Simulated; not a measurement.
Born–Oppenheimer molecular dynamics of C3H5 (8 atoms, charge 0, multiplicity 2). It starts at the highest image of a converged band. Of that band: Neighbouring images differ by up to 1.6 eV, so the band resolves the path poorly. A vibrational analysis at the climbing image gives one clearly imaginary mode, 2656i cm⁻¹: a first-order saddle point.

These are results of UKS PBE0-D4/STO-3G, not measurements.

```yaml
ensemble: NVE (velocity Verlet)
time_step: 0.5 fs
steps_asked: 200
starting_velocities_drawn_for: 300 K
seed: 9717
```

First frame:

```xyz
8
Properties=species:S:1:pos:R:3
C -0.869 -0.095 -0.029
C 0.295 0.825 0.096
C 0.526 -0.668 0.064
H -1.679 -0.195 -0.755
H 0.667 1.660 -0.502
H -0.649 0.693 0.996
H 0.867 -1.220 0.949
H 0.934 -1.057 -0.874
```

Question: How far do the bonds stretch over the last three quarters of this one trajectory? (Pairs bonded in most of those frames.)

Answer: 
| bond | mean (Å) | spread (Å) | shortest | longest |
| --- | --- | --- | --- | --- |
| C1–C2 | 1.514 | 0.071 | 1.34 | 1.68 |
| C1–C3 | 1.536 | 0.032 | 1.46 | 1.59 |
| C1–H4 | 1.118 | 0.053 | 1.00 | 1.24 |
| C1–H6 | 1.133 | 0.095 | 0.98 | 1.32 |
| C2–C3 | 1.519 | 0.072 | 1.39 | 1.65 |
| C2–H5 | 1.109 | 0.028 | 1.06 | 1.16 |
| C3–H7 | 1.106 | 0.023 | 1.05 | 1.15 |
| C3–H8 | 1.105 | 0.023 | 1.06 | 1.15 |

Mean temperature of the second half: 2141 K. The conserved energy stayed within 1.2 meV per atom of its start (net change -0.51 meV per atom), so the integration is sound. The system heated up, since it started high on the potential surface and ran downhill. A run of 0.1 ps of so small a system gives no equilibrium averages. Limits of this set-up: minimal basis.

Time of the run: 6.3 min on 1 thread of Arm Neoverse N1, with other jobs on the host, peak memory 0.17 GiB.
